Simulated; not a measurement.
Input file:

```yaml
crystal:
  periodic: [false, false, false]
  atoms:
    - {symbol: Ga, position_ang: [0.000000, -0.021278, -0.001663]}
    - {symbol: H, position_ang: [0.000000, 0.702095, -1.266408]}
    - {symbol: H, position_ang: [0.000000, 0.769796, 1.381449]}
basis:
  gaussian: {orbitals: aug-cc-pVDZ}
magnetization: {spin_polarized: true, initial_magnetization: 1}
correlation: {method: ccsdt_q, electrons: outside_noble_gas}
```

```sh
$ dft run in.yaml --threads 1 --pin off --events-out ev --progress --plain --max-ram 2393MiB
```

Output:

```
951 factors; integrals over basis functions are off by at most 2.6e-7 eV
mean field evaluation 1: about -52362.8191 eV, gradient 6.2e0 eV
mean field evaluation 2: about -52362.8198 eV, gradient 6.2e0 eV
mean field evaluation 4: about -52363.4586 eV, gradient 6.5e-1 eV
mean field evaluation 8: about -52363.4716 eV, gradient 5.3e-3 eV
mean field evaluation 16: about -52358.1731 eV, gradient 6.5e0 eV
mean field evaluation 32: about -52361.6210 eV, gradient 5.8e-3 eV
mean field evaluation 64: about -52361.6207 eV, gradient 4.3e-3 eV
mean field evaluation 96: about -52359.1602 eV, gradient 3.7e0 eV
mean field -52363.47155876 eV, -1924.3220865485 hartree, gradient 4.9e-6 eV, S^2 0.754317; 3 other end points of the search recorded, 0 dependent functions left out
determinant -52363.47155876 eV, -1924.3220865485 hartree, with singles and doubles -52365.55905117 eV, -1924.3988004796 hartree
determinant -52361.62065868 eV, -1924.2540672254 hartree, with singles and doubles -52363.89464622 eV, -1924.3376347258 hartree
14 core orbitals not correlated: weight in the atoms' cores, before any rotation towards them, 0.998 or more for the frozen orbitals, at most 0.001 for the correlated occupied ones
reference -52363.47155876 eV, -1924.3220865485 hartree; 3, 2 occupied and 37, 38 virtual orbitals, 951 factors
second order -1.56253954 eV of doubles, -0.00000000 eV of singles
cycle   1  -1.92274497 eV  change   -3.6e-1 eV  update   5.0e-2
cycle   2  -2.10740611 eV  change   -1.8e-1 eV  update   2.2e-2
cycle   3  -2.11944013 eV  change   -1.2e-2 eV  update   7.0e-3
cycle   4  -2.12239279 eV  change   -3.0e-3 eV  update   2.6e-3
cycle   5  -2.12170189 eV  change    6.9e-4 eV  update   9.7e-4
cycle   6  -2.12153485 eV  change    1.7e-4 eV  update   3.9e-4
cycle   7  -2.12171808 eV  change   -1.8e-4 eV  update   1.5e-4
cycle   8  -2.12176058 eV  change   -4.3e-5 eV  update   6.4e-5
cycle   9  -2.12172929 eV  change    3.1e-5 eV  update   2.6e-5
cycle  10  -2.12172846 eV  change    8.3e-7 eV  update   1.2e-5
cycle  11  -2.12172917 eV  change   -7.1e-7 eV  update   5.4e-6
cycle  12  -2.12172993 eV  change   -7.7e-7 eV  update   1.9e-6
cycle  13  -2.12172965 eV  change    2.8e-7 eV  update   8.9e-7
cycle  14  -2.12172891 eV  change    7.5e-7 eV  update   3.7e-7
cycle  15  -2.12172883 eV  change    8.0e-8 eV  update   1.5e-7
perturbative correction -0.00038379 eV, -0.0000141041 hartree
Total energy: -52365.59367138 eV, -1924.4000727489 hartree
```

Ran on 1 thread of AMD EPYC 9R45, shared host: 6 s wall, 0.22 GiB peak host memory.
